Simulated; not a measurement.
The input, for the program:

```yaml
crystal:
  periodic: [false, false, false]
  atoms:
    - {symbol: S, position_ang: [0.000000, -0.837223, 3.089297]}
    - {symbol: P, position_ang: [0.000000, 0.816341, -0.681036]}
    - {symbol: S, position_ang: [0.000000, 0.048663, -2.431438]}
basis:
  gaussian: {orbitals: cc-pVDZ}
magnetization: {spin_polarized: false, initial_magnetization: 1}
correlation: {method: fic_mrcisd_q, electrons: outside_noble_gas, active_space: {window: {electrons: 3, orbitals: 3}}}
```

```sh
$ dft run in.yaml --threads 1 --pin off --events-out ev --progress --plain --max-ram 2393MiB
```

Output:

```
581 factors; integrals over basis functions are off by at most 8.9e-4 eV
mean field evaluation 1: about -30898.9139 eV, gradient 2.2e1 eV
mean field evaluation 2: about -30898.9197 eV, gradient 2.2e1 eV
mean field evaluation 4: about -30899.9951 eV, gradient 1.6e1 eV
mean field evaluation 8: about -30902.7941 eV, gradient 7.0e0 eV
mean field evaluation 16: about -30903.0145 eV, gradient 3.1e-2 eV
mean field evaluation 32: about -30903.0598 eV, gradient 8.0e-5 eV
mean field evaluation 64: about -30901.8020 eV, gradient 5.7e-1 eV
mean field evaluation 96: about -30902.6740 eV, gradient 6.1e0 eV
mean field evaluation 128: about -30903.0759 eV, gradient 1.1e-2 eV
mean field evaluation 160: about -30903.0598 eV, gradient 1.8e-5 eV
...
contracted CI cycle   9: correlation -8.54811582 eV, -0.3141374622 hartree, residual 5.72e-4 eV
state -30905.23396968 eV, -1135.7464000656 hartree; corrected -30915.14963933 eV, -1136.1107942042 hartree
state -30905.23372139 eV, -1135.7463909412 hartree
contracted CI cycle   1: correlation 0.00000000 eV, 0.0000000000 hartree, residual 2.26e1 eV
contracted CI cycle   2: correlation -8.29090405 eV, -0.3046851039 hartree, residual 3.61e0 eV
contracted CI cycle   3: correlation -8.54021651 eV, -0.3138471680 hartree, residual 8.60e-1 eV
contracted CI cycle   4: correlation -8.55491641 eV, -0.3143873793 hartree, residual 2.02e-1 eV
contracted CI cycle   5: correlation -8.55597031 eV, -0.3144261093 hartree, residual 6.22e-2 eV
contracted CI cycle   6: correlation -8.55606920 eV, -0.3144297434 hartree, residual 1.95e-2 eV
contracted CI cycle   7: correlation -8.55607737 eV, -0.3144300439 hartree, residual 5.56e-3 eV
contracted CI cycle   8: correlation -8.55607803 eV, -0.3144300683 hartree, residual 1.80e-3 eV
contracted CI cycle   9: correlation -8.55607812 eV, -0.3144300714 hartree, residual 6.47e-4 eV
state -30905.23372139 eV, -1135.7463909412 hartree; corrected -30915.16095070 eV, -1136.1112098893 hartree
state -30905.23372139 eV, -1135.7463909412 hartree; corrected -30915.16095070 eV, -1136.1112098893 hartree
WARN: the results are in doubt because another end's mean lies 0.000 eV lower, and its corrected mean 0.011 eV higher
Total energy: -30915.16095070 eV, -1136.1112098893 hartree
In doubt: another end's mean lies 0.000 eV lower, and its corrected mean 0.011 eV higher
```

Natural occupations: 1.1432 1.0000 0.8568.

Ran on 1 thread of Arm Neoverse V1, shared host: 18 s wall, 0.26 GiB peak host memory.
